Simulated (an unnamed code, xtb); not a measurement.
# C3H3NO2: which of two isomers lies lower

We compare I, `Oc1ccno1`, a singlet, with II, `N#CCOC=O`, a singlet. Both are isolated molecules in the gas phase, relaxed with B3LYP-D3(BJ)/def2-SVP; the shapes shown needn't be the lowest conformers.

I (Å):

```xyz
9

C    -1.6465    1.1834    0.0600
C    -0.3707    0.9277   -0.3686
C    -0.5955    0.3251   -1.6388
N    -1.8659    0.2253   -1.9484
O    -2.1048    1.7382    1.1759
O    -2.5410    0.7814   -0.8471
H    -3.0738    1.7601    1.1431
H     0.5624    1.1379    0.1432
H     0.1451   -0.0454   -2.3491
```

II (Å):

```xyz
9

C    -1.4845    1.8332   -0.0442
C    -0.2724    1.3379   -0.6957
C     1.8518    0.5268   -0.1485
N    -2.4561    2.2293    0.4433
O     0.6809    0.9989    0.3139
O     2.1234    0.3826   -1.3068
H     0.1370    2.1084   -1.3697
H    -0.5083    0.4570   -1.3151
H     2.5135    0.2966    0.7109
```

Problem. Estimate E(II) − E(I) at the level CCSD(T)/def2-SVP + ΔMP2/def2-TZVPP.

Solution. Calculated at CCSD(T)/def2-SVP + ΔMP2/def2-TZVPP: E(II) − E(I) = −99.5 kJ/mol, so structure II lies lower.

How the difference moves with the method:

```tsv
level	geometry	E(II) − E(I) (kJ/mol)	departure from the last row (kJ/mol)	job, with rough time for the two
GFN2-xTB	GFN2-xTB	+30.3	+129.8	optimisation
HF/STO-3G	GFN2-xTB	−0.6	+98.8	single point, 0.24 s
r2SCAN-D4/def2-SVP	GFN2-xTB	−63.4	+36.1	single point, 2.5 s
B3LYP-D3(BJ)/def2-SVP	B3LYP-D3(BJ)/def2-SVP	−85.1	+14.4	optimisation, 23 s
HF/def2-SVP	B3LYP-D3(BJ)/def2-SVP	−150.7	−51.2	part of the CCSD(T) run
MP2/def2-SVP	B3LYP-D3(BJ)/def2-SVP	−120.4	−20.9	part of the CCSD(T) run
CCSD(T)/def2-SVP	B3LYP-D3(BJ)/def2-SVP	−119.2	−19.7	single point
CCSD(T)/def2-SVP + ΔMP2/def2-TZVPP	B3LYP-D3(BJ)/def2-SVP	−99.5		single point, 23 s
```

As drawn, II has 1 C≡N, 1 C–C, 1 C–O, 1 C=O, 1 C–H in place of 2 C∷C, 1 C∷N, 1 N∷O, 1 C∷O, 1 O–H (∷ is an aromatic bond). Structure I has a 5-membered ring (with an aromatic ring), II no ring.

GFN2-xTB puts the two in the other order. HF/STO-3G finds them nearly level. The largest departure from CCSD(T)/def2-SVP + ΔMP2/def2-TZVPP is that of GFN2-xTB, 129.8 kJ/mol. The last row adds to CCSD(T) the change of the MP2 difference between the two basis sets, here +19.7 kJ/mol, a large step that makes the value less sure.

With harmonic frequencies from B3LYP-D3(BJ)/def2-SVP (ideal gas, rigid rotor, one conformer each, 298.15 K, 1 atm): on the last row, ΔE + ΔZPE = −104.0 kJ/mol. A mode under 50 cm⁻¹ makes harmonic enthalpies and free energies unreliable, so none is given.

The correlated steps freeze 6 core orbitals. Programs: unnamed code, xtb 6.7.1; the last row on 2 threads of Arm Neoverse V2 on a shared host.
